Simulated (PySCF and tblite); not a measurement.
C3H7F, numbered as in [CH3:1][CH2:2][CH2:3][F:4].

Geometries PBE0-D3(BJ)/def2-SVP; weights from PBE0-D3(BJ)/pcSseg-1 (IEF-PCM, chloroform) energies and GFN2-xTB thermal corrections, with symmetry numbers and mirror pairs. Conformers within 1.5 kcal/mol (GFN2-xTB free energy) were kept, 5 at most. Couplings: B3LYP/pcJ-1 (gas phase; spin-dipole term only for pairs with B, N, F, Si or P). Couplings are for ¹³C, ¹⁹F, ¹H; a prime marks the second kind of pair between the same two sets of atoms. Codes: tblite and PySCF.

Torsions listed: C1–C2–C3–F4. Of a mirror pair one member is shown.

```json
{"conformer": "1", "shape": "-61°", "weight %": "78.5"}
{"conformer": "2", "shape": "180°", "weight %": "21.5"}
```

Problem. Give the couplings in each conformer and the averages at 298.15 K (pairs that fast motion interchanges averaged).

Solution. 
| coupling | pairs | 1 | 2 | average (Hz) |
| --- | --- | --- | --- | --- |
| ¹J(C1,C2) | 1 | 37.3 | 36.3 | 37.1 |
| ³J(C1,F4) | 1 | 3.5 | 12.0 | 5.3 |
| ¹J(C1,H1) | 3 | 133.1 | 132.4 | 132.9 |
| ²J(C1,H2) | 2 | -3.1 | -4.0 | -3.3 |
| ³J(C1,H3) | 2 | 6.7 | 1.2 | 5.5 |
| ¹J(C2,C3) | 1 | 39.7 | 39.6 | 39.6 |
| ²J(C2,F4) | 1 | 20.3 | 18.0 | 19.8 |
| ²J(H1,C2) | 3 | -3.6 | -3.4 | -3.5 |
| ¹J(C2,H2) | 2 | 130.1 | 133.1 | 130.8 |
| ²J(C2,H3) | 2 | -0.7 | -1.0 | -0.8 |
| ¹J(C3,F4) | 1 | -234.4 | -236.8 | -235.0 |
| ³J(H1,C3) | 3 | 5.6 | 7.9 | 6.1 |
| ²J(H2,C3) | 2 | -1.9 | -6.7 | -3.0 |
| ¹J(C3,H3) | 2 | 152.1 | 151.1 | 151.9 |
| ⁴J(H1,F4) | 3 | 0.6 | 0.3 | 0.6 |
| ³J(H2,F4) | 2 | 28.0 | 8.1 | 23.7 |
| ²J(H3,F4) | 2 | 54.6 | 54.0 | 54.5 |
| ²J(H1,H1) | 3 | -14.1 | -14.3 | -14.1 |
| ³J(H1,H2) | 6 | 8.2 | 8.6 | 8.3 |
| ²J(H2,H2) | 1 | -16.0 | -14.0 | -15.6 |
| ³J(H2,H3) | 2 | 3.1 | 13.9 | 5.5 |
| ³J(H2,H3′) | 2 | 8.1 | 5.6 | 7.5 |
| ²J(H3,H3) | 1 | -10.4 | -10.1 | -10.3 |

Computed couplings to fluorine can be off by tens of per cent at such levels.

Time and hardware: the calculation behind this (11 atoms in its input) needed 38 s of wall time on one thread of Arm Neoverse V1. The host was shared with other jobs, which can slow a run.
